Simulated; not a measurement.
Input file:

```yaml
crystal:
  periodic: [false, false, false]
  atoms:
    - {symbol: Al, position_ang: [-0.015433, -0.009008, 0.126740]}
    - {symbol: C, position_ang: [-0.016266, -0.025151, -1.800613]}
    - {symbol: H, position_ang: [0.031698, 0.034159, 1.673873]}
basis:
  gaussian: {orbitals: 6-31G}
magnetization: {spin_polarized: false, initial_magnetization: 2}
hamiltonian: {xc: hf}
output: {forces: true, orbitals: {seedname: orbitals}}
```

```sh
$ dft run in.yaml --threads 1 --pin off --events-out ev --progress --plain --max-ram 2393MiB
```

The program prints:

```
297 factors; integrals over basis functions are off by at most 1.3e-4 eV
mean field evaluation 1: about -7621.7985 eV, gradient 1.1e1 eV
mean field evaluation 2: about -7621.8003 eV, gradient 1.1e1 eV
mean field evaluation 4: about -7622.2969 eV, gradient 3.5e0 eV
mean field evaluation 8: about -7622.3509 eV, gradient 1.4e-1 eV
mean field evaluation 16: about -7620.7245 eV, gradient 9.8e0 eV
mean field evaluation 32: about -7621.8274 eV, gradient 4.0e0 eV
mean field evaluation 64: about -7621.2264 eV, gradient 3.9e0 eV
mean field evaluation 96: about -7621.5709 eV, gradient 1.2e-5 eV
mean field -7622.35152438 eV, -280.1162519057 hartree, gradient 2.1e-5 eV, S^2 2.000000; 4 other end points of the search recorded, 0 dependent functions left out
the calculation of the forces begins
reference -7622.35152438 eV, -280.1162519057 hartree; 11, 9 occupied and 13, 15 virtual orbitals, 297 factors
Total energy: -7622.35152438 eV, -280.1162519057 hartree
Atom 0 at    -0.015433    -0.009008     0.126740 Å, force    -0.036671    -0.024099    -0.031607 eV/Å
Atom 1 at    -0.016266    -0.025151    -1.800613 Å, force     0.005083    -0.003038    -0.783562 eV/Å
Atom 2 at     0.031698     0.034159     1.673873 Å, force     0.031588     0.027136     0.815169 eV/Å
Dipole moment:    -0.001931     0.006140     0.913549 e Å
```

Forces (eV/Å):
```
Al  -0.037 -0.024 -0.032
C    0.005 -0.003 -0.784
H    0.032  0.027  0.815
```

Ran on 1 thread of Arm Neoverse V1, shared host: 0.36 s wall, 0.18 GiB peak host memory.
